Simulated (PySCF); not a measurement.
H₃Si (SMILES [SiH3-]), charge -1, singlet, at the geometry of the source list (in this run its highest filled SCF level lies above zero, so its values depend strongly on the basis, on diffuse functions most of all). Base run: DF-BLYP/6-31G* in PySCF.

Here is a job for PySCF.
```python
from pyscf import gto, scf, dft

mol = gto.M(
    atom='''
Si    0.21403400    0.21403400    0.21403400
H    -0.64210100   -0.64210100    1.07016900
H    -0.64210100    1.07016900   -0.64210100
H     1.07016900   -0.64210100   -0.64210100
''',
    basis='6-31g*',
    charge=-1,
    verbose=4,
)

mf = dft.RKS(mol)
mf.xc = 'blyp'
mf = mf.density_fit(auxbasis='def2-universal-jkfit')
mf.kernel()
```

Variants of this job, named by their change:

```
change               basis functions      E (Eh)  HOMO (eV)  HOMO-LUMO gap (eV)
-------------------  ---------------  ----------  ---------  ------------------
base                              24  -291.20833       2.85                4.28
basis = 3-21G                     19  -289.67471       3.18                4.66
basis = 6-31G                     19  -291.18859       2.87                4.40
basis = def2-SV(P)                24  -291.12665       3.13                4.31
basis = pc-1                      33  -291.23979       2.74                3.71
basis = aug-cc-pVDZ               54  -291.24799       1.57                1.51
basis = def2-TZVPD                70  -291.25559       2.15                2.11
basis = pcseg-2                   76  -291.26599       2.15                2.98
basis = cc-pVTZ                   76  -291.25138       2.55                3.90
basis = pc-2                      76  -291.26799       2.06                3.07
basis = cc-pV(T+d)Z               81  -291.25331       2.55                3.90
basis = def2-TZVPP                84  -291.25319       2.36                3.85
basis = def2-QZVP                160  -291.27085       2.00                3.28
```

Totals compare only among sets that treat the same electrons; sets with core potentials leave the core out.
